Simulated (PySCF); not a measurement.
3-dimethylamino-1-propyne, C5H9N.
SMILES with atom numbers: `[CH:1]#[C:2][CH2:3][N:4]([CH3:5])[CH3:6]` (hydrogens: H7 on C1; H8, H9 on C3; H10, H11, H12 on C5; H13, H14, H15 on C6)

Torsions of this conformer, `[CH:1]#[C:2][CH2:3][N:4]([CH3:5])[CH3:6]`: C2–C3–N4–C5 -62°.

The closed-shell ground state was solved at several levels (PySCF, density fitting, gas phase, non-relativistic). Geometry: PBE0-D3(BJ)/def2-SVP, one conformer, isolated molecule.

```json
{"level": "LC-wPBE/def2-SVPD", "basis functions": "192", "HOMO (eV)": "-9.05", "LUMO (eV)": "2.39", "gap (eV)": "11.44", "dipole (D)": "0.95"}
{"level": "wB97X-D/def2-SVPD", "basis functions": "192", "HOMO (eV)": "-8.25", "LUMO (eV)": "2.24", "gap (eV)": "10.49", "dipole (D)": "0.91"}
{"level": "PBE0/6-31G*", "basis functions": "102", "HOMO (eV)": "-6.10", "LUMO (eV)": "1.38", "gap (eV)": "7.48", "dipole (D)": "0.80"}
{"level": "CAM-B3LYP/def2-SVPD", "basis functions": "192", "HOMO (eV)": "-7.76", "LUMO (eV)": "1.29", "gap (eV)": "9.05", "dipole (D)": "0.90"}
{"level": "PBE0/def2-SVP", "basis functions": "129", "HOMO (eV)": "-6.22", "LUMO (eV)": "1.04", "gap (eV)": "7.26", "dipole (D)": "0.83"}
{"level": "PBE0/def2-TZVP", "basis functions": "240", "HOMO (eV)": "-6.38", "LUMO (eV)": "0.72", "gap (eV)": "7.10", "dipole (D)": "0.85"}
{"level": "PBE0/aug-cc-pVDZ", "basis functions": "219", "HOMO (eV)": "-6.37", "LUMO (eV)": "-0.11", "gap (eV)": "6.26", "dipole (D)": "0.87"}
```

Problem. Estimate the row for PBE0/6-31+G*, a basis of 126 functions; the other rows only guide the guess.

Solution. HOMO -6.35 eV, LUMO 0.36 eV, gap 6.71 eV, dipole 0.87 D.

Problem. Over all these levels, which gives the widest orbital gap and which the narrowest?

Solution. LC-wPBE/def2-SVPD (range-separated hybrid) has the widest, 11.44 eV, and PBE0/aug-cc-pVDZ (global hybrid, 25 % exact exchange) the narrowest, 6.26 eV. Functional and basis both differ between the two, so the spread mixes both effects.

Problem. How much does the basis alone move the frontier levels among the 5 PBE0 rows (the withheld one included)?

Solution. The HOMO by 0.28 eV and the LUMO by 1.49 eV. By rising basis size (HOMO, LUMO in eV): 6-31G* -6.10, 1.38; 6-31+G* -6.35, 0.36; def2-SVP -6.22, 1.04; aug-cc-pVDZ -6.37, -0.11; def2-TZVP -6.38, 0.72.

Problem. How far do the dipole and the HOMO energy spread over the levels?

Solution. The dipole runs from 0.80 to 0.95 D (mean 0.87 D) and the HOMO from -9.05 to -6.10 eV.

Time and hardware: 8 timed runs behind this (inputs of 15 atoms) took 10 to 71 s of wall time each (median 33 s), on one thread (processor not recorded). Among them: TDDFT PBE0/6-31G*, 10 s; TDDFT PBE0/def2-SVP, 14 s; TDDFT PBE0/aug-cc-pVDZ, 31 s; TDDFT PBE0/def2-TZVP, 35 s; TDDFT CAM-B3LYP/def2-SVPD, 62 s; TDDFT LC-wPBE/def2-SVPD, 71 s. Each time covers all that its run computed.
